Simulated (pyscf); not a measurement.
Structures and frequencies: ωB97X-D3(BJ)/def2-SVP in PySCF.

**Question.** Estimate by transition-state theory the rate constant of HO–SiH₃ (SMILES O[SiH3]) + HO–Ga(F)–F (SMILES [OH][Ga]([F])[F]) -> HO–SiH₂–O–Ga(F)–F (SMILES O[SiH2][O][Ga]([F])[F]) + H₂ (SMILES [H][H]) (singlet surface; H–O, Ga–O, H–Si broken, Ga–O, H–H, O–Si formed) at 1200 K, with ωB97M-D3(BJ)/def2-TZVP energies (ideal gas, 1 atm, RRHO with modes under 100 cm⁻¹ raised to 100, one conformer, R ln 2 for chiral ones without a mode under 150 cm⁻¹; no tunnelling).

**Answer.** The electronic barrier is 5.4 kcal/mol and the thermal terms add +52.2, so ΔG‡ = 57.6 kcal/mol. With k_BT/h = 2.50e+13 s⁻¹ and RT = 2.385 kcal/mol, and a volume of 1.64e-19 cm³ per molecule at 1 atm, k = 1.3e-16 cm³ molecule⁻¹ s⁻¹. Wigner's tunnelling factor for 1565i cm⁻¹ would be 1.15. A shift of 1 kcal/mol in the barrier changes k by a factor 1.5. On the reactant side the descent ends in an adduct with a Ga–O contact, 25.2 kcal/mol under the separated species and 27.2 kcal/mol under the saddle at ωB97X-D3(BJ)/def2-TZVP. On the product side the descent ends in a loose pair of H₂ and the ring-closed HO–SiH₂–O–Ga(F)–F, 1.1 kcal/mol under the separated species and 37.5 kcal/mol under the saddle at ωB97X-D3(BJ)/def2-TZVP. What is counted as formed (Ga–O) is already present as a longer contact in the reactant adduct; forming that adduct is a step of its own. What is counted as broken (Ga–O) persists as a longer contact inside HO–SiH₂–O–Ga(F)–F, also once H₂ has left. At the saddle there is also a short H–Si contact that neither side keeps. At ωB97X-D3(BJ)/def2-TZVP the barrier from the zero used here is 2.0 kcal/mol. HO–SiH₂–O–Ga(F)–F is closed to a four-membered ring by a dative Ga–O contact from its hydroxyl group; the short Ga–Si distance is the one across that ring. One saddle was located; it need not be the lowest between these sides. Elements up to Kr have no core potential and no relativistic terms here.
